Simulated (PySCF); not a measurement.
Molecule: `[SiH3]CCl`, CH$_{5}$ClSi.

Molfile (atoms numbered from 1):
```
CH5ClSi
     RDKit          3D

  8  7  0  0  0  0  0  0  0  0999 V2000
   -0.2219    0.5257    0.3397 Si  0  0  0  0  0  4  0  0  0  0  0  0
    1.6654    0.3825    0.3793 C   0  0  0  0  0  0  0  0  0  0  0  0
    2.3706    1.8706    1.0833 Cl  0  0  0  0  0  0  0  0  0  0  0  0
   -0.7339    0.7054    1.7284 H   0  0  0  0  0  0  0  0  0  0  0  0
   -0.6122    1.6925   -0.5026 H   0  0  0  0  0  0  0  0  0  0  0  0
   -0.7946   -0.7268   -0.2455 H   0  0  0  0  0  0  0  0  0  0  0  0
    2.0834    0.2549   -0.6300 H   0  0  0  0  0  0  0  0  0  0  0  0
    1.9942   -0.4699    0.9915 H   0  0  0  0  0  0  0  0  0  0  0  0
  1  2  1  0
  2  3  1  0
  1  4  1  0
  1  5  1  0
  1  6  1  0
  2  7  1  0
  2  8  1  0
M  END
```

Spin–spin couplings on one PBE0-D3(BJ)/def2-SVP geometry, PySCF 2.14.0 with density-fitted response routines, gas phase, non-relativistic, equivalent pairs averaged; isotopes 29Si, 1H, 13C; functional B3LYP.

**Question.** How do the couplings (Hz) change with the basis set? Times are CPU seconds on shared hosts with different chips, so compare them loosely. Far from the basis limit: 6-31G*, pcJ-0, def2-TZVP, cc-pVTZ.

**Answer.** 
```tsv
basis set	functions	1J(Si1,H4)	1J(C2,H7)	1J(Si1,C2)	2J(H7,H8)	2J(C2,H4)	2J(H4,H5)	2J(Si1,H7)	core-s
6-31G*	60	-186.2	154.1	-59.1	-15.3	5.1	4.3	3.6	6.2
pcJ-0	62	-216.4	126.1	-38.6	-13.7	4.2	2.9	3.7	4.6
def2-TZVP	135	-171.3	142.0	-48.4	-12.4	6.9	5.8	3.5	16
pcJ-1	139	-218.6	150.9	-54.6	-14.4	7.1	6.5	3.0	11
cc-pVTZ	168	-158.9	133.7	-44.1	-11.7	6.1	5.2	3.1	18
pcJ-2	279	-218.2	150.0	-52.1	-14.6	7.5	7.8	3.0	54
aug-cc-pVTZ-J	282	-216.1	151.4	-51.1	-15.2	7.6	8.3	3.0	42
```

The Fermi-contact term samples the wavefunction at the nucleus, which is why sets with added tight s functions (names with J) are made for couplings.

Hardware used for the timed runs behind this: one thread of Arm Neoverse V1 or Intel Xeon Platinum 8259CL (where recorded). Some machines were shared with other jobs.
